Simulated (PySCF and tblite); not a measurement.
4 constitutional isomers of C₄H₉Cl:

```tsv
isomer	SMILES
A	[CH3:1][CH2:2][C@H:3]([CH3:4])[Cl:5]
B	[CH3:1][CH:2]([CH3:3])[CH2:4][Cl:5]
C	[CH3:1][CH2:2][CH2:3][CH2:4][Cl:5]
D	[CH3:1][C:2]([CH3:3])([CH3:4])[Cl:5]
```

Measured ¹³C shifts of one of them (ppm against TMS, one entry a carbon; solvent not stated per compound (mostly CDCl3 or CCl4); Pretsch, Buehlmann, Badertscher, Structure Determination of Organic Compounds, 4th ed. (2009)): 66.7, 34.6, 34.6, 34.6.

Each isomer is a Boltzmann average at 298.15 K over at most 6 conformers: GFN2-xTB geometries, energies B3LYP/def2-TZVP (IEF-PCM, chloroform) (D3(BJ) added where defined), GIAO shieldings PBE0/pcSseg-1 (IEF-PCM, chloroform), GFN2-xTB thermal terms. Programs: PySCF with density fitting and tblite.

Computed shifts in falling order:

```json
{"carbon": "1", "measured": "66.7", "A": "67.6", "B": "59.3", "C": "52.3", "D": "72.9"}
{"carbon": "2", "measured": "34.6", "A": "38.4", "B": "36.5", "C": "40.1", "D": "36.8"}
{"carbon": "3", "measured": "34.6", "A": "27.8", "B": "21.9", "C": "24.6", "D": "36.8"}
{"carbon": "4", "measured": "34.6", "A": "13.9", "B": "21.9", "C": "15.8", "D": "36.8"}
```

**Question.** Which structure fits the measured spectrum?

**Answer.** After a straight-line fit of each column to the measured values (slope held to 0.85 to 1.15; an offset alone for few or close values), with errors scored by one-sided Student-t tails (width 1.5 ppm, 10 degrees of freedom):

```tsv
isomer	slope	mean error (ppm)	largest error	P (%)
A	1.000	8.02	15.0	0.0
B	1.000	4.98	9.6	0.0
C	1.000	7.46	14.9	0.0
D	1.000	1.49	3.0	100.0
```

The score favours D, which is the compound measured. Its computed assignment: ¹H (against TMS): 1.66 (H1/H3/H4, 9H). ¹³C (against TMS): 72.9 (C2), 36.8 (C1/C3/C4).

Shifts are unscaled: against experiment ¹³C can be off by 15 ppm or more and ¹H by 0.8 ppm. A nearly planar conformer is counted with its mirror image, so its weight may be doubled.

Time and hardware: the calculation behind this (14 atoms in its input) took 11 min on one thread of Arm Neoverse N1, with a peak memory of 0.94 GiB. The host was shared, so the time is rough.
